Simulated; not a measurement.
**Co3P: from a trial structure to a relaxed crystal**

All numbers below come from an electronic-structure code, DFT PBE, scalar-relativistic, plane waves, PAW. Cutoff 420 eV, Γ-centred k mesh, Gaussian smearing, collinear spin, first started from parallel moments.

Co3P was placed on the Ni3Sn (D0_19) structure type (P6_3/mmc, No. 194), with P in place of Sn, Co in place of Ni, at a guessed volume.

```
CELL_PARAMETERS angstrom
5.00086 0.00000 0.00000
-2.50043 4.33087 0.00000
0.00000 0.00000 4.01396
ATOMIC_POSITIONS crystal
Co 0.83300 0.66600 0.25000
Co 0.16700 0.83300 0.75000
Co 0.33400 0.16700 0.25000
Co 0.16700 0.33400 0.75000
Co 0.83300 0.16700 0.25000
Co 0.66600 0.83300 0.75000
P 0.33333 0.66667 0.25000
P 0.66667 0.33333 0.75000
```

Cell and atoms relax at zero pressure; the relaxation can't lower the symmetry of the start. After a coarse first stage the cell is made exact in the group found at 0.06 Å.

The zero of energy is the elements' standard structures at the same level; no fitted shifts are applied.

Question: What does it relax into?

Answer: It keeps P6_3/mmc (No. 194). The result has the Ni3Sn (D0_19) structure. Conventional cell: a = 4.941 Å, c = 3.879 Å. Co has 4 P at 2.40–2.47 Å and 8 Co at 2.42–2.49 Å; P is coordinated by 12 Co at 2.40–2.47 Å.

```
Co P
1.0
     4.94074    0.00000    0.00000
    -2.47037    4.27881    0.00000
     0.00000    0.00000    3.87943
Co P
6 2
Cartesian
  2.4704 2.8390 0.9699
  -1.2235 3.5589 2.9096
  1.2469 0.7199 0.9699
  0.0000 1.4398 2.9096
  3.6939 0.7199 0.9699
  1.2235 3.5589 2.9096
  0.0000 2.8525 0.9699
  2.4704 1.4263 2.9096
```

Question: What are its volume, energy, gap and moment?

Answer: The volume per atom is 10.25 Å³. The density is 8.41 g/cm³. The energy over the elements is -0.15 eV/atom. The gap on the 12×12×10 mesh is 0 eV (a metal). The net moment per atom is 0.00 μB and the largest site moment is 0.00 μB.

The final run used a 12×12×10 mesh on its 8-atom cell and 0.10 eV smearing. The k mesh leaves about 4 meV/atom of noise in metals. Symmetry constrained the relaxation, so the result can be a saddle point.

Cost: 3 runs of about 21 core-minutes in all, on AMD EPYC 7R43 (Zen 3) (shared hosts).